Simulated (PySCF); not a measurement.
# AlH3S (SMILES [AlH2][SH]) at B3LYP/STO-6G

What is the energy change on altering one bond length of AlH3S at B3LYP/STO-6G? 

The calculation is run with PySCF 2.14.0.

13 further runs of the same task are left out: 1 that didn't finish, 12 set aside as unsound or not needed.

**1. Starting point**

AlH3S has 5 atoms, charge 0, and is taken as a singlet. SMILES: `[AlH2][SH]`. The shape is that of a PBE0-D4/def2-TZVP optimisation.

Bond lengths: Al1–S2 2.181 Å, Al1–H3 1.579 Å, Al1–H4 1.581 Å, S2–H5 1.344 Å. Angles: Al1–S2–H5 93.7°, S2–Al1–H3 116.5°, S2–Al1–H4 118.9°, H3–Al1–H4 124.6°.

**2. The energy at B3LYP/STO-6G**

job.py reads:

```python
from pyscf import gto, dft

system = gto.M(
    atom='''
Al    -0.616100    -0.064200    -0.181700
S      1.129100    -0.343100     1.096600
H     -1.981700    -0.650100     0.351100
H     -0.441100     0.696000    -1.556400
H      1.959700     0.287800     0.249000
''',
    verbose=3,
    basis='sto-6g',
    charge=0,
    max_memory=1860,
)

mf = dft.RKS(system)
mf.xc = 'b3lyp'
mf.grids.level = 5
mf.conv_tol = 1e-10
mf.kernel()
if not mf.converged:
    mf = mf.newton().run(mf.mo_coeff, mf.mo_occ)

e_tot = mf.e_tot
print('E(%s) = %.9f' % ('B3LYP', e_tot))
```

Launch:

```sh
$ OMP_NUM_THREADS=1 python job.py
```

Standard output:

```text
converged SCF energy = -640.104328410159
E(B3LYP) = -640.104328410
```

It took 6.6 s on 1 thread of AMD EPYC 7R43 (Zen 3), shared host; peak memory 0.2 GiB.

**3. The distorted shape at the same level**

input.py reads:

```python
from pyscf import gto, dft

molecule = gto.Mole()
molecule.atom = '''
Al    -2.111167    -1.199810     1.343966
S     -0.365967    -1.478710     2.622266
H     -3.476767    -1.785710     1.876766
H     -1.936167    -0.439610    -0.030734
H      1.959700     0.287800     0.249000
'''
molecule.spin = 0
molecule.charge = 0
molecule.basis = 'sto-6g'
molecule.verbose = 3
molecule.max_memory = 1860
molecule.build()

mf = dft.RKS(molecule)
mf.xc = 'b3lyp'
mf.grids.level = 5
mf.conv_tol = 1e-10
mf.kernel()
if not mf.converged:
    mf = mf.newton().run(mf.mo_coeff, mf.mo_occ)

e_tot = mf.e_tot
print(f'total energy: {e_tot:.8f} hartree')
```

Launch:

```sh
$ OMP_NUM_THREADS=1 python input.py
```

Standard output:

```text
converged SCF energy = -639.837439332104
total energy: -639.83743933 hartree
```

It took 17 s on 1 thread of AMD EPYC 7R43 (Zen 3), shared host; peak memory 0.2 GiB.

**4. What came out**

Level: B3LYP/STO-6G.

```
                                                         quantity          value
                                        first shape: total energy  -640.10433 Eh
                                       first shape: dipole moment         1.02 D
                                         first shape: HOMO energy       -3.35 eV
                                         first shape: LUMO energy        3.94 eV
                                       first shape: HOMO–LUMO gap        7.30 eV
                                    distorted shape: total energy  -639.83744 Eh
                                   distorted shape: dipole moment         1.55 D
                                     distorted shape: HOMO energy       -3.03 eV
                                     distorted shape: LUMO energy       -2.02 eV
                                   distorted shape: HOMO–LUMO gap        1.02 eV
energy change with the S2–H5 bond stretched from 1.344 to 3.763 Å       7.262 eV
```

One bond (distorted shape) is far stretched, which a spin-restricted single reference describes badly; a broken-symmetry solution may lie lower. With the S2–H5 bond stretched from 1.344 to 3.763 Å the energy rises by 7.26 eV (701 kJ/mol). The first shape isn't relaxed at this level, so the change isn't measured from a minimum. A restricted reference can't describe the breaking bond well at this length. The minimal basis adds a large error of its own.
